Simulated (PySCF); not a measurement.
These 3 structures share the formula C2H2ClF. Level of theory: PBE0-D3(BJ)/def2-SVP geometry optimisation, gas phase (PySCF). Energies are electronic, without zero-point or thermal terms, for one conformer each. No frequencies were run at this level. Point groups hold within 0.08 Å.

Question: Rank from lowest to highest electronic energy at this level (kcal/mol).
A. 1-chloro-1-fluoroethylene (`C=C(F)Cl`)
B. cis-1-chloro-2-fluoroethylene (`F/C=C\Cl`)
C. trans-1-chloro-2-fluoroethylene (`F/C=C/Cl`)

Answer: A (0.0), B (2.9), C (3.5).

Neighbours under 2.5 kcal/mol apart (F/C=C\Cl and F/C=C/Cl) can change places with a better method, another conformer or zero-point energy. F/C=C\Cl and F/C=C/Cl are stereoisomers, 0.6 kcal/mol apart in the conformers taken.

```csv
SMILES,E (Eh),E rel (kcal/mol),dipole (D),point group,"A, B, C (MHz)"
C=C(F)Cl,-636.80810,0.0,1.15,Cs,"10715, 5107, 3459"
F/C=C\Cl,-636.80352,2.9,2.06,Cs,"16709, 3708, 3035"
F/C=C/Cl,-636.80257,3.5,0.18,Cs,"54624, 2469, 2362"
```

Question: How do the relative energies change in single points at PBE0/pcSseg-1 (no added dispersion term) on the same geometries?

Answer: 
| SMILES | PBE0-D3(BJ)/def2-SVP (kcal/mol) | PBE0/pcSseg-1 (kcal/mol) | shift |
| --- | --- | --- | --- |
| C=C(F)Cl | 0.0 | 0.0 | 0.0 |
| F/C=C\Cl | 2.9 | 1.9 | -1.0 |
| F/C=C/Cl | 3.5 | 2.8 | -0.7 |

Each column counts from its own lowest isomer. The order is unchanged; the largest shift is 1.0 kcal/mol.

Wall-clock times with 6 atoms in the input: PBE0/pcSseg-1 NMR shielding (3 runs), 4 to 6.4 s each; PBE0-D3(BJ)/def2-SVP geometry optimisation (3 runs), 8.1 to 17 s each. They ran on one thread of Arm Neoverse V1 (where recorded). Each time covers all that its run computed. Some hosts were shared with other jobs, which can slow a run.
